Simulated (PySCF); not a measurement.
Work out the structure from these simulated measurements.

Formula: C5H6O.

* 1H NMR: chemical shifts (computed TMS as zero) by class: 6.37 (2 H), 4.80 (2 H), 2.86 (2 H) ppm [GIAO CAM-B3LYP/pcSseg-2]
* UV, strongest line: among the 10 lowest singlet transitions: S9 at 7.95 eV (156 nm, f = 0.469) [TDDFT wB97X-D/def2-SVPD]
* UV, first state: lowest singlet excitation: 5.12 eV (242 nm, f = 0.016) [TDDFT wB97X-D/def2-SVPD]
* 13C NMR: chemical shifts (computed TMS as zero) by class: 155.1 (2 C), 112.3 (2 C), 23.2 (1 C) ppm [GIAO CAM-B3LYP/pcSseg-2]
* Valence photoelectron: vertical ionisation energy: 8.24 eV [ΔSCF wB97X-D/def2-SVPD]
* Couplings: largest of the computed one-bond spin–spin couplings (means over like bonds): 13C–1H +200.4 (×2), 13C–1H +170.7 (×2), 13C–1H +138.0 (×2), 13C–13C +84.5 (×2), 13C–13C +43.7 (×2), 17O–13C +27.2 (×2) Hz [B3LYP/pcJ-1, spin–dipole term left out]
* Dipole: 0.92 D [wB97X-D/def2-SVPD]
* Polarisability: 59.2 au [wB97X-D/def2-SVPD]
* Rotational structure: rotational constants A, B, C: 5.767, 5.163, 2.770 GHz [PBE0-D3(BJ)/def2-SVP]
* NMR, other nuclei: isotropic shieldings of nuclei other than C and H, by class: 174 (1 O) ppm [GIAO CAM-B3LYP/pcSseg-2]

The electronic properties come from PySCF, for the isolated species, density fitting. Levels stand in brackets. Isolated species at its PBE0-D3(BJ)/def2-SVP geometry, gas phase. NMR classes are plain means over equivalent atoms (diastereotopic ones count apart unless rotation or inversion swaps them), as if these changed places fast.

Task: What is the compound? Reason from the data.

Result: Numbering: `[CH:1]1=[CH:2][O:3][CH:4]=[CH:5][CH2:6]1`. Its formula, C5H6O, gives 3 degrees of unsaturation: 1 ring and 2 π bonds in the structure found. 5 carbons fall into 3 classes; from least to most shielded: vinylic carbon bearing oxygen [C2/C4] (155.1 ppm, 2 C), alkene CH carbon [C1/C5] (112.3 ppm, 2 C), allylic carbon [C6] (23.2 ppm). Hydrogen classes from least to most shielded: 2 H on 2 like atoms (vinylic carbon bearing oxygen), C2/C4 (6.37 ppm), 2 H on 2 alkene CH carbons, C1/C5 (4.80 ppm), 2 H on an allylic carbon, C6 (2.86 ppm). The other shieldings belong to: 174 ppm, cyclic ether oxygen [O3]. The couplings run between: +200.4 Hz, vinylic carbon bearing oxygen [C2] and its hydrogen (with 1 like pair); +170.7 Hz, alkene CH carbon [C1] and its hydrogen (with 1 like pair); +138.0 Hz, allylic carbon [C6] and its hydrogen (with 1 like pair); +84.5 Hz, alkene CH carbon [C1] and vinylic carbon bearing oxygen [C2] (with 1 like pair); +43.7 Hz, alkene CH carbon [C1] and allylic carbon [C6] (with 1 like pair); +27.2 Hz, cyclic ether oxygen [O3] and vinylic carbon bearing oxygen [C2] (with 1 like pair). The first electron is taken from the HOMO, whose largest Löwdin shares are 0.22 on the cyclic ether oxygen and 0.17 on each of 2 atoms of one kind (alkene CH carbon). The optimised geometry has point group C2v and is an asymmetric top. Structure: `C1=CCC=CO1` (4H-pyran). Computed isomers that give other values at the same levels: `CC1=CCC1=O` (rotational constant A: 5.432 GHz; this holds for the one conformer computed); `C=CC(=O)C=C` (rotational constant A: 10.432 GHz; this holds for the one conformer computed); `C=C1C=C1OC` (rotational constant A: 7.007 GHz; this holds for the one conformer computed). The assignments are read from this structure; whether some other isomer fits the data as well wasn't checked.

Wall times with 12 atoms in the input: B3LYP/pcJ-1 indirect spin-spin coupling, 31 s; PBE0-D3(BJ)/def2-SVP geometry optimisation (4 runs), 20 to 46 s each; TDDFT wB97X-D/def2-SVPD, 50 s; CAM-B3LYP/pcSseg-2 NMR shielding, 74 s. They ran on one thread of Arm Neoverse V2 (where recorded). The times give a sense of scale, and aren't a controlled comparison. Some hosts were shared with other jobs, which can slow a run.
